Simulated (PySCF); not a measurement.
**doublet CH3Cl+ at 6 levels**

We compute a comparison of 6 runs (UHF/STO-3G, UHF/3-21G, U-wB97M-V/def2-TZVPP, U-wB97X/def2-TZVPP, UB3LYP/def2-TZVPP, UBHLYP/def2-TZVPP) of doublet CH3Cl+. 

The results are computed with PySCF 2.14.0.

1 further run of the same task is left out (set aside as unsound or not needed). Runs told in other sessions of the task aren't counted.

## Step 1: The structure to begin with

CH3Cl+ has 5 atoms, charge +1, and is taken as a doublet. SMILES of the parent species: `CCl`. The shape is that of a PBE0-D4/def2-TZVP optimisation. That shape belongs to the parent species and isn't relaxed for this state.

Bond lengths: C1–Cl2 1.773 Å, C1–H3 1.087 Å, C1–H4 1.088 Å, C1–H5 1.088 Å. Angles: Cl2–C1–H3 108.7°, Cl2–C1–H4 108.7°, Cl2–C1–H5 108.6°, H3–C1–H4 110.3°, H3–C1–H5 110.3°, H4–C1–H5 110.3°.

## Step 2: The energy at UHF/STO-3G (run 1)

run.py

```python
from pyscf import gto, scf

system = gto.M(
    atom='''
C     -0.228468     0.018897     0.096943
Cl     2.776764    -0.549532    -1.270841
H     -0.538194    -1.351910     1.596252
H     -1.662959    -0.183492    -1.360792
H     -0.252845     1.926954     0.860014
''',
    max_memory=1860,
    verbose=3,
    charge=1,
    unit='bohr',
    spin=1,
    basis='sto-3g',
)

mf = scf.UHF(system)
mf.conv_tol = 1e-10
mf.kernel()
if not mf.converged:
    mf = mf.newton().run(mf.mo_coeff, mf.mo_occ)

e_tot = mf.e_tot
print('E(%s) = %.9f' % ('HF', e_tot))
```

On the command line:

```sh
$ OMP_NUM_THREADS=1 python run.py
```

What it wrote:

```text
converged SCF energy = -493.368157980984  <S^2> = 0.75278836  2S+1 = 2.0027864
E(HF) = -493.368157981
```

Wall time 0.68 s (1 thread of Arm Neoverse V1, shared host); peak memory 0.091 GiB.

## Step 3: The energy at UHF/3-21G (run 2)

calc.py

```python
from pyscf import gto

mol = gto.Mole()
mol.atom = '''
C     -0.228468     0.018897     0.096943
Cl     2.776764    -0.549532    -1.270841
H     -0.538194    -1.351910     1.596252
H     -1.662959    -0.183492    -1.360792
H     -0.252845     1.926954     0.860014
'''
mol.max_memory = 1860
mol.charge = 1
mol.spin = 1
mol.verbose = 3
mol.unit = 'bohr'
mol.basis = '3-21g'
mol.build()

calc0 = mol.UHF()
calc0.conv_tol = 1e-10
calc0.kernel()
if not calc0.converged:
    calc0 = calc0.newton().run(calc0.mo_coeff, calc0.mo_occ)

e_final = calc0.e_tot
print('E(%s) = %.9f' % ('HF', e_final))
```

On the command line:

```sh
$ OMP_NUM_THREADS=1 python calc.py
```

What it wrote:

```text
converged SCF energy = -496.295011443345  <S^2> = 0.7538873  2S+1 = 2.0038835
E(HF) = -496.295011443
```

Run time: 0.85 s. Hardware: 1 thread of Arm Neoverse V1, shared host; peak memory 0.11 GiB.

Runs 3 to 5 aren't shown in full; the table further down has their settings and results.

## Step 4: A single-point energy at UBHLYP/def2-TZVPP (run 6)

input.py

```python
from pyscf import gto, dft

mol = gto.M(
    atom=[
    ('C', (-0.120900, 0.010000, 0.051300)),
    ('Cl', (1.469400, -0.290800, -0.672500)),
    ('H', (-0.284800, -0.715400, 0.844700)),
    ('H', (-0.880000, -0.097100, -0.720100)),
    ('H', (-0.133800, 1.019700, 0.455100)),
],
    verbose=3,
    max_memory=1860,
    spin=1,
    basis='def2-tzvpp',
    charge=1,
)

ks = dft.UKS(mol, xc='bhandhlyp')
ks.conv_tol = 1e-10
ks.grids.level = 5
ks.kernel()
if not ks.converged:
    ks = ks.newton().run(ks.mo_coeff, ks.mo_occ)

e_tot = ks.e_tot
print(f'total energy: {e_tot:.8f} hartree')
```

On the command line:

```sh
$ OMP_NUM_THREADS=1 python input.py
```

What it wrote:

```text
WARN: HOMO -0.364409812662218 >= LUMO -0.364409812662217

converged SCF energy = -499.700341231726  <S^2> = 0.75586401  2S+1 = 2.0058554
total energy: -499.70034123 hartree
```

Run time: 30 s. Hardware: 1 thread of Arm Neoverse V1, shared host; peak memory 0.6 GiB.

## Step 5: All runs side by side

| run | level | integration grid | nlc grid | energy (Eh) | HOMO energy (eV) | LUMO energy (eV) | ⟨S²⟩ | wall time |
| --- | --- | --- | --- | --- | --- | --- | --- | --- |
| 1 | UHF/STO-3G | – | – | -493.368158 | -20.76 | -8.87 | 0.753 | 0.68 s |
| 2 | UHF/3-21G | – | – | -496.295011 | -20.57 | -9.34 | 0.754 | 0.85 s |
| 3 | U-wB97M-V/def2-TZVPP | 5 | 1 | -499.671020 | -19.16 | -11.79 | 0.753 | 1.7 min |
| 4 | U-wB97X/def2-TZVPP | 5 | – | -499.710206 | -19.35 | -11.68 | 0.754 | 40 s |
| 5 | UB3LYP/def2-TZVPP | 5 | – | -499.745341 | -16.56 | -14.32 | 0.754 | 41 s |
| 6 | UBHLYP/def2-TZVPP | 5 | – | -499.700341 | -18.27 | -12.68 | 0.756 | 30 s |

## Step 6: Summary of results

| quantity | value |
| --- | --- |
| run 6: total energy | -499.70034 Eh |
| run 6: HOMO energy (highest over α and β) | -18.27 eV |
| run 6: LUMO energy (lowest over α and β) | -12.68 eV |
| run 6: ⟨S²⟩ | 0.756 |

In words: Totals of different functionals can't be ranked against each other. In run 1 the basis is minimal, so the values are rough. All runs together took 3.6 min, the longest 1.7 min.
